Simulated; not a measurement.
Input (CCSD(T)/cc-pVTZ):

Input:
```yaml
crystal:
  periodic: [false, false, false]
  atoms:
    - {symbol: O, position_ang: [0.32344914, 1.28933772, 0.33469062]}
    - {symbol: C, position_ang: [-0.06628347, 0.13205167, 0.02906921]}
    - {symbol: N, position_ang: [0.99352240, -0.76892505, -0.43544358]}
    - {symbol: C, position_ang: [-1.34549177, -0.39777089, 0.05614525]}
    - {symbol: H, position_ang: [0.80714627, -1.72470693, -0.15261941]}
    - {symbol: H, position_ang: [-1.55170757, -1.39883087, -0.30543238]}
    - {symbol: H, position_ang: [-2.18037315, 0.23739520, 0.32008866]}
    - {symbol: H, position_ang: [1.85333598, -0.45176843, -0.00274350]}
basis:
  gaussian:
    orbitals: cc-pVTZ
total_charge: -1
magnetization: {spin_polarized: false}
correlation: {method: ccsd_t, electrons: outside_noble_gas}
```

Output:

```
Functional definition: HF
integrals: 0.56 GiB planned
1025 factors; integrals over basis functions are off by at most 1.1e-3 eV
mean field: 0.58 GiB planned
mean field evaluation 1: about -5641.5184 eV, gradient 3.4e1 eV
mean field evaluation 2: about -5641.5237 eV, gradient 3.4e1 eV
mean field evaluation 4: about -5644.2779 eV, gradient 4.2e0 eV
mean field evaluation 8: about -5644.3282 eV, gradient 1.0e-1 eV
mean field evaluation 16: about -5644.3168 eV, gradient 1.4e0 eV
mean field -5644.32825176 eV, -207.4252373892 hartree, gradient 5.6e-6 eV, S^2 0.000000; 0 other end points of the search recorded, 0 dependent functions left out
4 core orbitals not correlated
reference -5644.32825176 eV, -207.4252373892 hartree; 12, 12 occupied and 160, 160 virtual orbitals, 1025 factors
second order -21.46650633 eV of doubles, -0.00000000 eV of singles
coupled cluster: 1.73 GiB planned
cycle   1  -21.23740132 eV  change    2.3e-1 eV  update   1.1e-1
cycle   2  -21.75036728 eV  change   -5.1e-1 eV  update   3.5e-2
cycle   3  -21.88451122 eV  change   -1.3e-1 eV  update   1.8e-2
cycle   4  -21.87578095 eV  change    8.7e-3 eV  update   5.5e-3
cycle   5  -21.87056208 eV  change    5.2e-3 eV  update   2.6e-3
cycle   6  -21.87158122 eV  change   -1.0e-3 eV  update   9.0e-4
cycle   7  -21.87136457 eV  change    2.2e-4 eV  update   3.7e-4
cycle   8  -21.87108917 eV  change    2.8e-4 eV  update   1.4e-4
cycle   9  -21.87113797 eV  change   -4.9e-5 eV  update   6.4e-5
cycle  10  -21.87118211 eV  change   -4.4e-5 eV  update   2.5e-5
cycle  11  -21.87115031 eV  change    3.2e-5 eV  update   1.1e-5
cycle  12  -21.87116301 eV  change   -1.3e-5 eV  update   5.2e-6
perturbative correction -0.96923453 eV, -0.0356187119 hartree
Total energy: -5667.16864930 eV, -208.2646065168 hartree
```

It need not be the lowest isomer of its formula. Whether it binds its extra electron was not tested at this geometry.
